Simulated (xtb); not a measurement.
**BSiNH8 (SMILES [NH3+][BH2-][SiH3]) at GFN1-xTB (ALPB methanol, surface grid tight)**

Wanted: a structure relaxation of BSiNH8. 

The results are computed with xtb 6.7.1 later snapshot.

2 further runs of the same task are left out: 2 set aside as unsound or not needed.

### 1 The molecule

The species is BSiNH8 (11 atoms), meant as a singlet with charge 0. As SMILES, `[NH3+][BH2-][SiH3]`. Geometry: optimised at GFN1-xTB. The run starts from this shape.

Bond lengths: N1–B2 1.674 Å, B2–Si3 1.979 Å, N1–H4 1.009 Å, N1–H5 1.009 Å, N1–H6 1.009 Å, B2–H7 1.217 Å, B2–H8 1.217 Å, Si3–H9 1.454 Å, Si3–H10 1.461 Å, Si3–H11 1.461 Å. Some angles: N1–B2–Si3 109.0°, N1–B2–H7 102.7°, N1–B2–H8 102.7°, Si3–B2–H7 116.2°, Si3–B2–H8 116.2°, B2–N1–H4 110.3°, B2–N1–H5 108.1°, B2–N1–H6 110.3°, B2–Si3–H9 113.2°, B2–Si3–H10 114.9°.

### 2 A structure relaxation at GFN1-xTB (ALPB methanol, surface grid tight)

The input, detailed.inp:

```
$gbsa
   gbsagrid=tight
$end
```

The input, struc.tmol:

```
$coord
     -2.229857929797      1.653510359048     -0.487965079901  n
      0.490176059467      0.315962208037     -1.396035174567  b
      1.803006592767     -1.791498160668      1.400154777519  si
     -3.518481071441      0.311086714636     -0.069050592594  h
     -2.875123812312      2.719977297480     -1.929656037639  h
     -1.944036853448      2.760946559862      1.038480094527  h
     -0.111966272884     -0.802491096084     -3.313899321189  h
      1.773318995349      2.131157534308     -1.987935191323  h
      4.174102653118     -3.041022868793      0.793798355910  h
      0.126271499647     -3.830078012130      2.207086729995  h
      2.312609036795     -0.427550535697      3.745002542000  h
$end
```

Launch:

```console
$ xtb struc.tmol -I detailed.inp --gfn 1 --alpb methanol --opt --chrg 0 | tee out.txt
```

Log:

```text
* xtb version 6.7.1
   ID    Z sym.   atoms
    1    7 n      1
    2    5 b      2
    3   14 si     3
    4    1 h      4-11

           -------------------------------------------------
          |                Calculation Setup                |
           -------------------------------------------------

          program call               : xtb struc.tmol -I detailed.inp --gfn 1 --alpb methanol --opt --chrg 0
          coordinate file            : struc.tmol
          omp threads                :                     1

           -------------------------------------------------
          |                 G F N 1 - x T B                 |
           -------------------------------------------------

      * Hamiltonian:
        H0-scaling (s, p, d)           1.850000    2.250000    2.000000
        zeta-weighting                 0.000000
      * Dispersion:
        s8                             2.400000
        a1                             0.630000
        a2                             5.000000
        s9                             0.000000
      * Repulsion:
        kExp                           1.500000
        rExp                           1.000000
      * Coulomb:
        alpha                          2.000000
        third order                    atomic
        anisotropic                    false
      * Halogen bond correction:
        rad-scale                      1.300000
        damping                        0.440000

      * Solvation model:               ALPB
        Solvent                        methanol
        Parameter file                 internal GFN1-xTB/ALPB
        Dielectric constant                3.2700E+01
        Reference state                gsolv [1 M gas/solution]
        Free energy shift                  4.3754E-03 Eh       2.7456E+00 kcal/mol
        Temperature                        2.9815E+02 K
        Density                            7.9200E-01 kg/L
        Solvent mass                       3.2040E+01 g/mol
        Interaction kernel             P16
        Born radius scaling (c1)           1.7266E+00
        Born radii integrator          GBOBC
        Born offset                        0.0000E+00 a0       0.0000E+00 AA
        H-bond correction              true
        Ion screening                  false
        Surface tension                    1.0000E-05 Eh       1.5569E+01 dyn/cm
        Grid points                               974 per atom

          ...................................................
          :                      SETUP                      :
          :.................................................:
          :  # basis functions                  34          :
          :  # atomic orbitals                  33          :
          :  # shells                           23          :
          :  # electrons                        20          :
          :  # halogen bonds                     0          :
          :  max. iterations                   250          :
          :  Hamiltonian                  GFN1-xTB          :
          :  restarted?                      false          :
          :  GBSA solvation                   true          :
          :  PC potential                    false          :
          :  electronic temp.          300.0000000     K    :
          :  accuracy                    1.0000000          :
          :  -> integral cutoff          0.2500000E+02      :
          :  -> integral neglect         0.1000000E-07      :
          :  -> SCF convergence          0.1000000E-05 Eh   :
          :  -> wf. convergence          0.2000000E-04 e    :
          :  Broyden damping             0.4000000          :
          :  net charge                          0          :
          :  unpaired electrons                  0          :
          ...................................................

 iter      E             dE          RMSdq      gap      omega  full diag
   1    -10.8603273 -0.108603E+02  0.654E+00    6.20       0.0  T
   2    -10.9063215 -0.459942E-01  0.377E+00    5.93       1.0  T
   3    -10.9091888 -0.286727E-02  0.968E-01    5.66       1.0  T
[... 6 lines of this table left out ...]
  10    -10.9096753 -0.972200E-11  0.788E-06    5.70    3828.5  T

   *** convergence criteria satisfied after 10 iterations ***

         #    Occupation            Energy/Eh            Energy/eV
      -------------------------------------------------------------
         1        2.0000           -0.8099244             -22.0392
       ...           ...                  ...                  ...
         4        2.0000           -0.5962260             -16.2241
         5        2.0000           -0.5618050             -15.2875
         6        2.0000           -0.4836111             -13.1597
[... 8 lines of this table left out ...]
        15                         -0.1077423              -2.9318
       ...                                ...                  ...
        33                          1.4727531              40.0757
      -------------------------------------------------------------
                  HL-Gap            0.2093462 Eh            5.6966 eV
             Fermi-level           -0.2921006 Eh           -7.9485 eV

[... 12 lines left out ...]
         :: total energy             -10.793873624376 Eh    ::
[... 37 lines left out ...]
          :   energy convergence         0.5000000E-05 Eh   :
          :   grad. convergence          0.1000000E-02 Eh/α :
[... 26 lines left out ...]
 * total energy  :   -10.7938736 Eh     change       -0.1758593E-12 Eh
[... 17 lines left out ...]
 * total energy  :   -10.7942410 Eh     change       -0.3673348E-03 Eh
[... 17 lines left out ...]
 * total energy  :   -10.7943923 Eh     change       -0.1513800E-03 Eh
[... 16 lines left out ...]
 * total energy  :   -10.7944223 Eh     change       -0.2999539E-04 Eh
[... 16 lines left out ...]
 * total energy  :   -10.7944441 Eh     change       -0.2178787E-04 Eh
[... 16 lines left out ...]
 * total energy  :   -10.7944498 Eh     change       -0.5674078E-05 Eh
[... 16 lines left out ...]
 * total energy  :   -10.7944514 Eh     change       -0.1618070E-05 Eh
[... 4 lines left out ...]
   *** GEOMETRY OPTIMIZATION CONVERGED AFTER 7 ITERATIONS ***
[... 2 lines left out ...]
 total energy gain   :        -0.0005778 Eh       -0.3626 kcal/mol
[... 15 lines left out ...]
 final structure:
[... 37 lines left out ...]
          |                Final Singlepoint                |
[... 19 lines left out ...]
          :  -> SCF convergence          0.1000000E-05 Eh   :
          :  -> wf. convergence          0.2000000E-04 e    :
[... 10 lines left out ...]
   *** convergence criteria satisfied after 3 iterations ***
[... 16 lines left out ...]
 SCC (total)                   0 d,  0 h,  0 min,  0.004 sec
 SCC setup                      ...        0 min,  0.000 sec (  7.795%)
 Dispersion                     ...        0 min,  0.000 sec (  0.333%)
 classical contributions        ...        0 min,  0.000 sec (  0.140%)
 integral evaluation            ...        0 min,  0.001 sec ( 26.764%)
 iterations                     ...        0 min,  0.000 sec ( 11.189%)
 molecular gradient             ...        0 min,  0.002 sec ( 51.663%)
 printout                       ...        0 min,  0.000 sec (  1.882%)

         :::::::::::::::::::::::::::::::::::::::::::::::::::::
         ::                     SUMMARY                     ::
         :::::::::::::::::::::::::::::::::::::::::::::::::::::
         :: total energy             -10.794451414675 Eh    ::
         :: w/o Gsasa/hb/shift       -10.787124074911 Eh    ::
         :: gradient norm              0.000362552875 Eh/a0 ::
         :: HOMO-LUMO gap              5.680983159717 eV    ::
         ::.................................................::
         :: SCC energy               -10.909675281461 Eh    ::
         :: -> electrostatic           0.032918360947 Eh    ::
         :: -> Gsolv                  -0.020745047926 Eh    ::
         ::    -> Gelec               -0.013417708162 Eh    ::
         ::    -> Gsasa               -0.005374705718 Eh    ::
         ::    -> Ghb                 -0.006328025418 Eh    ::
         ::    -> Gshift               0.004375391373 Eh    ::
         :: repulsion energy           0.118246753005 Eh    ::
         :: dispersion energy         -0.003022886219 Eh    ::
         :: halogen bond corr.         0.000000000000 Eh    ::
         :: add. restraining           0.000000000000 Eh    ::
         :: total charge               0.000000000000 e     ::
         :::::::::::::::::::::::::::::::::::::::::::::::::::::

           -------------------------------------------------
          |                Property Printout                |
           -------------------------------------------------

    * Orbital Energies and Occupations

         #    Occupation            Energy/Eh            Energy/eV
      -------------------------------------------------------------
         1        2.0000           -0.8120471             -22.0969
         2        2.0000           -0.6147734             -16.7288
         3        2.0000           -0.5988709             -16.2961
[... 17 lines of this table left out ...]
        21                         -0.0453328              -1.2336
       ...                                ...                  ...
        33                          1.4337696              39.0149
      -------------------------------------------------------------
                  HL-Gap            0.2087723 Eh            5.6810 eV
             Fermi-level           -0.2923498 Eh           -7.9552 eV

  Mulliken/CM5 charges         n(s)   n(p)   n(d)
     1     -0.33557 -0.91119   1.471  3.865  0.000
     2     -0.00812 -0.24200   0.900  2.108  0.000
     3      0.06836 -0.16745   1.319  2.152  0.460
[... 7 lines of this table left out ...]
    11     -0.10023 -0.01471   1.100  0.000  0.000

Wiberg/Mayer (AO) data.
largest (>0.10) Wiberg bond orders for each atom

 ---------------------------------------------------------------------------
     #   Z sym  total        # sym  WBO       # sym  WBO       # sym  WBO
 ---------------------------------------------------------------------------
     1   7      3.463 --     4      0.921     6      0.921     5      0.919
                             2      0.665
     2   5      3.594 --     3      1.073     8      0.889     7      0.889
                             1      0.665
     3  14      4.116 --     2      1.073     9      0.944    10      0.943
                            11      0.943
     4   1      0.939 --     1      0.921
     5   1      0.944 --     1      0.919
     6   1      0.939 --     1      0.921
[... 4 lines of this table left out ...]
    11   1      0.986 --     3      0.943
 ---------------------------------------------------------------------------

Topologies differ in total number of bonds
Writing topology from bond orders to xtbtopo.mol

 dipole moment from electron density (au)
     X       Y       Z
  -2.6583   1.7303  -0.0487  total (Debye):    8.063

           -------------------------------------------------
          |                Geometry Summary                 |
           -------------------------------------------------

      molecular mass/u    :       60.9667560
   center of mass at/Å    :        0.2119071      -0.2082974       0.1595641
  moments of inertia/u·Å² :        0.2289459E+02   0.1205954E+03   0.1315968E+03
rotational constants/cm⁻¹ :        0.7363151E+00   0.1397867E+00   0.1281007E+00

 * 9 selected distances

     #   Z          #   Z                                           value/Å
     2   5          3  14                                         1.9788256 (max)
     1   7          4   1                                         1.0079051
     1   7          5   1                                         1.0066975 (min)
     1   7          6   1                                         1.0079067
     2   5          7   1                                         1.2233830
     2   5          8   1                                         1.2233632
     3  14          9   1                                         1.4631767
     3  14         10   1                                         1.4637145
     3  14         11   1                                         1.4637114

 * 4 distinct bonds (by element types)

   Z      Z             #   av. dist./Å        max./Å        min./Å
   1 H    5 B           2     1.2233731     1.2233830     1.2233632
   1 H    7 N           3     1.0075031     1.0079067     1.0066975
   1 H   14 Si          3     1.4635342     1.4637145     1.4631767
   5 B   14 Si          1     1.9788256     1.9788256     1.9788256

optimized geometry written to: xtbopt.tmol

           -------------------------------------------------
          | TOTAL ENERGY              -10.794451414675 Eh   |
          | GRADIENT NORM               0.000362552875 Eh/α |
          | HOMO-LUMO GAP               5.680983159717 eV   |
           -------------------------------------------------

------------------------------------------------------------------------
------------------------------------------------------------------------
 total:
 * wall-time:     0 d,  0 h,  0 min,  0.048 sec
 *  cpu-time:     0 d,  0 h,  0 min,  0.048 sec
 * ratio c/w:     1.000 speedup
 SCF:
 * wall-time:     0 d,  0 h,  0 min,  0.006 sec
 *  cpu-time:     0 d,  0 h,  0 min,  0.006 sec
 * ratio c/w:     1.000 speedup
 ANC optimizer:
 * wall-time:     0 d,  0 h,  0 min,  0.037 sec
 *  cpu-time:     0 d,  0 h,  0 min,  0.037 sec
 * ratio c/w:     1.000 speedup
```

Standard error:

```text
normal termination of xtb
```

It took 0.058 s on 1 thread of Arm Neoverse V2, shared host.

Step by step:

| step | energy from the first frame kept (eV) |
| --- | --- |
| 0 | 0.0000 |
| 1 | -0.0100 |
| 2 | -0.0141 |
| 3 | -0.0149 |
| 4 | -0.0155 |
| 5 | -0.0157 |
| 6 | -0.0157 |

After the run. Bond lengths: N1–B2 1.656 Å, B2–Si3 1.979 Å, N1–H4 1.008 Å, N1–H5 1.007 Å, N1–H6 1.008 Å, B2–H7 1.223 Å, B2–H8 1.223 Å, Si3–H9 1.463 Å, Si3–H10 1.464 Å, Si3–H11 1.464 Å. Some angles: N1–B2–Si3 111.9°, N1–B2–H7 103.5°, N1–B2–H8 103.5°, Si3–B2–H7 114.4°, Si3–B2–H8 114.5°, B2–N1–H4 112.5°, B2–N1–H5 109.2°, B2–N1–H6 112.5°, B2–Si3–H9 112.5°, B2–Si3–H10 116.2°.

### 3 What came out

Level: GFN1-xTB (ALPB methanol, surface grid tight).

```
                  quantity         value
   total energy at the end  -10.79445 Eh
             dipole moment        8.06 D
               HOMO energy     -10.80 eV
               LUMO energy      -5.11 eV
             HOMO–LUMO gap       5.68 eV
         dispersion energy  -7.94 kJ/mol
solvent term in the energy  -54.5 kJ/mol
```

What this shows: At the final geometry: Bond lengths: N1–B2 1.656 Å, B2–Si3 1.979 Å, N1–H4 1.008 Å, N1–H5 1.007 Å, N1–H6 1.008 Å, B2–H7 1.223 Å, B2–H8 1.223 Å, Si3–H9 1.463 Å, Si3–H10 1.464 Å, Si3–H11 1.464 Å. Some angles: N1–B2–Si3 111.9°, N1–B2–H7 103.5°, N1–B2–H8 103.5°, Si3–B2–H7 114.4°, Si3–B2–H8 114.5°, B2–N1–H4 112.5°, B2–N1–H5 109.2°, B2–N1–H6 112.5°, B2–Si3–H9 112.5°, B2–Si3–H10 116.2°. The optimisation took 7 steps and changed the energy by -0.016 eV.
